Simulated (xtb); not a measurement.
# C3H5F2 (SMILES F[CH]CCF): GFN2-xTB

Aim: the vertical ionisation energy of C3H5F2 at GFN2-xTB, from 2 runs. 

The results are computed with xtb 6.7.1.

3 further runs of the same task are left out: 3 set aside as unsound or not needed.

## 1. The molecule

C3H5F2 has 10 atoms, charge 0, and is taken as a doublet. SMILES: `F[CH]CCF`. The shape was relaxed beforehand at GFN2-xTB. This is one conformer, not always the lowest.

Bond lengths: F1–C2 1.347 Å, C2–C3 1.472 Å, C3–C4 1.544 Å, C4–F5 1.370 Å, C2–H6 1.075 Å, C3–H7 1.092 Å, C3–H8 1.091 Å, C4–H9 1.094 Å, C4–H10 1.095 Å. Some angles: F1–C2–C3 117.1°, C2–C3–C4 112.9°, C3–C4–F5 110.0°, F1–C2–H6 113.3°, C3–C2–H6 124.8°, C2–C3–H7 109.6°, C2–C3–H8 109.3°, C4–C3–H7 107.3°, C4–C3–H8 108.0°, C3–C4–H9 111.4°.

## 2. Energy and forces at GFN2-xTB

Contents of coord:

```
$coord
     -3.500736543130     -1.376816659880      2.018699932631  f
     -1.051821560967     -0.754303079906      2.322737968823  c
      0.626425313052     -1.101407974477      0.131335965661  c
      0.497168046128      1.116884831438     -1.760468857701  c
      1.512083255881      3.248250235619     -0.698877412670  f
     -0.742057654618      0.583604119068      3.818834141689  h
      0.088023442885     -2.810665254201     -0.890873586932  h
      2.575205379073     -1.266777907643      0.785181204782  h
     -1.457375684573      1.561253929643     -2.266972150885  h
      1.610311219839      0.703393858108     -3.454116999636  h
$end
```

On the command line:

```console
$ xtb coord --json --uhf 1 --grad --gfn 2 --parallel 1 | tee run.log
```

Standard output:

```text
* xtb version 6.7.1
[...]
          :  # basis functions                  25          :
[...]
          :  # electrons                        31          :
[...]
          :  Hamiltonian                  GFN2-xTB          :
[...]
          :  net charge                          0          :
          :  unpaired electrons                  1          :
[...]
   *** convergence criteria satisfied after 10 iterations ***
[...]
         ::                     SUMMARY                     ::
         :::::::::::::::::::::::::::::::::::::::::::::::::::::
         :: total energy             -18.354320877784 Eh    ::
         :: gradient norm              0.000379509777 Eh/a0 ::
         :: HOMO-LUMO gap             10.051419459999 eV    ::
         ::.................................................::
         :: SCC energy               -18.489032343872 Eh    ::
         :: -> isotropic ES            0.022708731222 Eh    ::
         :: -> anisotropic ES         -0.000187889973 Eh    ::
         :: -> anisotropic XC         -0.002910911228 Eh    ::
         :: -> dispersion             -0.004030291887 Eh    ::
         :: repulsion energy           0.134711466087 Eh    ::
         :: add. restraining           0.000000000000 Eh    ::
         :: total charge              -0.000000000000 e     ::
         :::::::::::::::::::::::::::::::::::::::::::::::::::::
[...]
        16        1.0000           -0.3326068              -9.0507 (HOMO)
        17                          0.0367761               1.0007 (LUMO)
[...]
     #   Z          covCN         q      C6AA      α(0)
     1   9 f        0.784    -0.194    11.169     3.948
     2   6 c        2.691     0.073    26.346     8.400
     3   6 c        3.802    -0.068    21.811     6.649
     4   6 c        3.607     0.108    19.296     6.346
     5   9 f        0.784    -0.249    11.749     4.049
     6   1 h        0.926     0.061     2.193     2.316
     7   1 h        0.924     0.073     2.057     2.243
     8   1 h        0.924     0.074     2.039     2.233
     9   1 h        0.924     0.063     2.168     2.302
    10   1 h        0.924     0.059     2.209     2.324
[...]
     #   Z sym  total        # sym  WBO       # sym  WBO       # sym  WBO
 ---------------------------------------------------------------------------
     1   9 f    1.154 --     2 c    1.092
     2   6 c    3.224 --     1 f    1.092     3 c    1.075     6 h    0.967
     3   6 c    3.993 --     2 c    1.075     8 h    0.962     7 h    0.962
                             4 c    0.950
     4   6 c    3.898 --     9 h    0.972    10 h    0.968     3 c    0.950
                             5 f    0.944
     5   9 f    1.010 --     4 c    0.944
     6   1 h    0.996 --     2 c    0.967
     7   1 h    0.995 --     3 c    0.962
     8   1 h    0.994 --     3 c    0.962
     9   1 h    0.996 --     4 c    0.972
    10   1 h    0.996 --     4 c    0.968
 ---------------------------------------------------------------------------
[...]
molecular dipole:
                 x           y           z       tot (Debye)
 q only:        0.393      -0.523      -0.369
   full:        0.386      -0.507      -0.465       2.004
molecular quadrupole (traceless):
[...]
          | TOTAL ENERGY              -18.354320877784 Eh   |
          | GRADIENT NORM               0.000379509777 Eh/α |
          | HOMO-LUMO GAP              10.051419459999 eV   |
           -------------------------------------------------
[...]
```

Standard error:

```text
normal termination of xtb
```

It took 0.068 s on 1 thread of Intel Xeon Platinum 8259CL at 2.50GHz (Skylake/Cascade Lake), shared host.

## 3. The singlet cation at the same level

Contents of mol.json:

```json
{
 "schema_name": "qcschema_molecule",
 "schema_version": 2,
 "symbols": [
  "F",
  "C",
  "C",
  "C",
  "F",
  "H",
  "H",
  "H",
  "H",
  "H"
 ],
 "geometry": [
  -3.50073654,
  -1.37681666,
  2.01869993,
  -1.05182156,
  -0.75430308,
  2.32273797,
  0.62642531,
  -1.10140797,
  0.13133597,
  0.49716805,
  1.11688483,
  -1.76046886,
  1.51208326,
  3.24825024,
  -0.69887741,
  -0.74205765,
  0.58360412,
  3.81883414,
  0.08802344,
  -2.81066525,
  -0.89087359,
  2.57520538,
  -1.26677791,
  0.7851812,
  -1.45737568,
  1.56125393,
  -2.26697215,
  1.61031122,
  0.70339386,
  -3.454117
 ],
 "molecular_charge": 1,
 "molecular_multiplicity": 1
}
```

On the command line:

```console
$ xtb mol.json --grad | tee out.txt
```

Standard output, cut to the lines that bear on the results:

```text
* xtb version 6.7.1
[...]
          :  # basis functions                  25          :
[...]
          :  # electrons                        30          :
[...]
          :  Hamiltonian                  GFN2-xTB          :
[...]
          :  net charge                          1          :
          :  unpaired electrons                  0          :
[...]
   *** convergence criteria satisfied after 11 iterations ***
[...]
         ::                     SUMMARY                     ::
         :::::::::::::::::::::::::::::::::::::::::::::::::::::
         :: total energy             -17.869436412544 Eh    ::
         :: gradient norm              0.110840409215 Eh/a0 ::
         :: HOMO-LUMO gap              1.184170991121 eV    ::
         ::.................................................::
         :: SCC energy               -18.004147878905 Eh    ::
         :: -> isotropic ES            0.136701842006 Eh    ::
         :: -> anisotropic ES         -0.009138062771 Eh    ::
         :: -> anisotropic XC          0.001542989074 Eh    ::
         :: -> dispersion             -0.003274312996 Eh    ::
         :: repulsion energy           0.134711466361 Eh    ::
         :: add. restraining           0.000000000000 Eh    ::
         :: total charge               1.000000000000 e     ::
         :::::::::::::::::::::::::::::::::::::::::::::::::::::
[...]
        15        2.0000           -0.6710185             -18.2593 (HOMO)
        16                         -0.6275010             -17.0752 (LUMO)
[...]
molecular dipole:
                 x           y           z       tot (Debye)
 q only:       -0.057      -0.745       0.324
   full:       -0.119      -0.857       0.427       2.453
molecular quadrupole (traceless):
[...]
          | TOTAL ENERGY              -17.869436412544 Eh   |
          | GRADIENT NORM               0.110840409215 Eh/α |
          | HOMO-LUMO GAP               1.184170991121 eV   |
           -------------------------------------------------
[...]
```

Standard error:

```text
normal termination of xtb
```

It took 0.044 s on 1 thread of Intel Xeon Platinum 8259CL at 2.50GHz (Skylake/Cascade Lake), shared host.

## 4. Outcome

Level: GFN2-xTB.

```
                                          quantity          value
                      doublet C3H5F2: total energy   -18.35432 Eh
                     doublet C3H5F2: dipole moment         2.00 D
       doublet C3H5F2: HOMO energy (partly filled)       -9.05 eV
                       doublet C3H5F2: LUMO energy        1.00 eV
                 doublet C3H5F2: dispersion energy  -10.58 kJ/mol
          doublet C3H5F2: largest force on an atom     0.013 eV/Å
    doublet C3H5F2: mean polarisability (D4 model)     40.8 bohr³
                      singlet cation: total energy   -17.86944 Eh
                       singlet cation: HOMO energy      -18.26 eV
                       singlet cation: LUMO energy      -17.08 eV
                     singlet cation: HOMO–LUMO gap        1.18 eV
                 singlet cation: dispersion energy   -8.60 kJ/mol
          singlet cation: largest force on an atom     3.671 eV/Å
    singlet cation: mean polarisability (D4 model)     37.1 bohr³
vertical ionisation energy (to the singlet cation)      13.194 eV
```

The vertical ionisation energy comes to 13.19 eV (304 kcal/mol). Only the singlet of the ionised species was computed; a triplet could lie lower. No empirical shift is applied, and without it xTB methods put this difference several eV too high. Mulliken charges (doublet C3H5F2) run from -0.25 on F5 to +0.11 on C4. Mulliken charges (singlet cation) run from -0.15 on F5 to +0.23 on C2.
